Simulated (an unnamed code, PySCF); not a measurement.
Gas-phase reaction (SMILES): CCC(O)CC + 5 [H][H] (H2) -> 5 C (CH4) + O (H2O); energy of full hydrogenation.

Structures are relaxed separately at B3LYP-D3(BJ)/def2-TZVP in the unnamed code, one conformer each, not searched for the lowest. Correlated levels leave the core frozen unless marked. Spin-orbit coupling is left out. Non-relativistic. CBS marks a two-point X^-3 extrapolation of the correlation energy; Hartree-Fock from the larger set. Thermal terms are rigid-rotor harmonic-oscillator values from B3LYP-D3(BJ) frequencies (PySCF) at 298.15 K and 1 atm. 1 Eh = 627.5095 kcal/mol.

| species | E, CCSD(T)/CBS(cc-pVTZ,cc-pVQZ) (unnamed code) (Eh) | E, B3LYP-D3(BJ)/def2-TZVPD (unnamed code + dftd3) (Eh) | H - E (Eh) | G - E (Eh) |
|---|---|---|---|---|
| CCC(O)CC | -272.65196 | -273.12204 | 0.17359 | 0.13275 |
| [H][H] (H2) | -1.17450 | -1.17983 | 0.01336 | -0.00144 |
| C (CH4) | -40.45816 | -40.53958 | 0.04840 | 0.02728 |
| O (H2O) | -76.37426 | -76.46738 | 0.02495 | 0.00353 |

Q: Work out ΔE and ΔH, ΔG, ΔS and the equilibrium constant at 298.15 K at the first level, then ΔH at the second.

A: 
1. ΔE = [5×(-40.45816) + (-76.37426)] - [(-272.65196) + 5×(-1.17450)] = -0.14060 Eh = -88.2 kcal/mol at CCSD(T)/CBS(cc-pVTZ,cc-pVQZ).
2. The terms H - E add up to 0.02656 Eh, so ΔH = (-0.14060 + (0.02656))×627.5095 = -71.6 kcal/mol.
3. The terms G - E add up to 0.01438 Eh, so ΔG = -79.2 kcal/mol, and ΔS = (0.02656 - (0.01438))×627509.5/298.15 = 25.6 cal/(mol K).
4. log10 K = -ΔG/(RT ln 10) = 58.1, with RT ln 10 = 1.3642 kcal/mol.
5. At B3LYP-D3(BJ)/def2-TZVPD the same steps give ΔE = -90.4 and ΔH = -73.8 kcal/mol, a shift of -2.2 from the first level.
6. Tabulated enthalpies of formation (CCC(O)CC -75.3 kcal/mol, CRC Handbook; [H][H] (H2) 0.0 kcal/mol, zero by definition; C (CH4) -17.8 kcal/mol, ATcT 1.112; O (H2O) -57.8 kcal/mol, ATcT 1.112) give ΔH = -71.5, so the errors are -0.1 and -2.3 kcal/mol; the tables hold anharmonic motion, scalar relativity, and any other conformers, which both levels lack, and core correlation, which the frozen-core level lacks. G2/97 and CRC values are older and not checked against later work.
